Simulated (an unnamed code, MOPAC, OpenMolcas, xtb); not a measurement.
## A ladder of methods for C2H3F2 (SMILES [CH2]C(F)F)

C2H3F2: 7 atoms, total charge 0, spin state doublet. SMILES: `[CH2]C(F)F`. The shape is that of a PBE0-D4/def2-TZVP optimisation. This is one conformer, not always the lowest.

```xyz
7

C    -0.4680    0.7431   -0.0251
C     0.3488   -0.4831   -0.0095
F     0.4999   -0.9444    1.2628
F    -0.2458   -1.4664   -0.7389
H    -1.0574    0.9780   -0.8997
H    -0.3760    1.4517    0.7854
H     1.3597   -0.3469   -0.4209
```

Each level gives the dipole moment (D). The values are calculated.

| level | kind | program | value (D) |
| --- | --- | --- | --- |
| PM3 | semi-empirical | MOPAC | 1.98 |
| PM7 | semi-empirical | MOPAC | 2.25 |
| RM1 | semi-empirical | MOPAC | 2.26 |
| GFN1-xTB | semi-empirical | xtb | 2.72 |
| UHF/STO-3G | Hartree–Fock | unnamed code | 1.49 |
| UHF/3-21G | Hartree–Fock | unnamed code | 2.70 |
| UHF/def2-SVP | Hartree–Fock | unnamed code | 2.56 |
| UHF/6-311G** | Hartree–Fock | OpenMolcas | 2.54 |
| UPBE/def2-SVP | GGA | unnamed code | 1.94 |
| UB3LYP/6-31G* (spherical functions) | global hybrid | OpenMolcas | 2.01 |

The values span 1.49 to 2.72 D. Sets without polarisation functions give poor dipoles.

Wall time of the runs with 7 atoms in the input: unnamed code (4 runs), 0.4 to 7.5 s each. They ran on one thread of Arm Neoverse N1 or Arm Neoverse V1. The hosts were shared, and the unnamed code was a development build.
